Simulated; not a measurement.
Consider the formal exchange of groups at a C–C bond: `C=CCC=C` + `C=S` → `C=CC=S` + propene.

Program: an electronic-structure code. Geometries: PBE0-D4/def2-TZVP. ΔE: electronic, gas phase. CBS: MP2 limit from def2 TZ/QZ plus the TZ coupled-cluster correction, frozen cores. This one scheme is used for every species. DFT in def2-TZVPP. Each species was taken in one conformer, which may not be the lowest.

CCSD(T)/CBS gives -0.43 eV.

Q: Another level gave -0.58 eV. Which?
A. r2SCANh-D4/def2-TZVPP
B. CAM-B3LYP-D4/def2-TZVPP
C. RPA@PBE/def2-TZVPP
D. ωB97M-V/def2-TZVPP

A: A. r2SCANh-D4 -0.58, ωB97M-V -0.43, CAM-B3LYP-D4 -0.48, RPA@PBE/def2-TZVPP -0.38 eV.

Q: What do rigid-rotor, harmonic-oscillator terms from PBE0-D4/def2-TZVP frequencies (298.15 K, 1 bar) make of the CCSD(T)/CBS value? (Best estimate.)

A: Computed: ΔZPE = +0.02 eV, ΔH = -0.42 eV, ΔS = 10 J/(mol·K), ΔG = -0.45 eV.

Largest T1 diagnostic among the species: 0.016.

From r2SCAN to r2SCAN0 (25 % exact exchange), in def2-TZVPP and without D4, ΔE moves by +0.05 eV. Leaving LDA and LC-ωPBE aside and taking each functional with its dispersion term where it has one, the values, not all of them listed here, spread over 0.17 eV, from B97M-V to ωB97X-V.

CCSD(T)/CBS has its own doubt, a few kJ/mol and more with outer-core shells, so smaller differences from it don't rank the levels.

Wall-clock times of runs on species here (4 to 13 atoms): PBE0-D4/def2-TZVPP single point (4 runs), 0.6 to 2.8 s each; PBE0-D4/def2-TZVP vibrational analysis (4 runs), 12 s to 2.6 min each. They ran on 2 to 4 threads of AMD EPYC 7R43 or Arm Neoverse V1 (where recorded). Some hosts were shared with other jobs. The program was a development build.
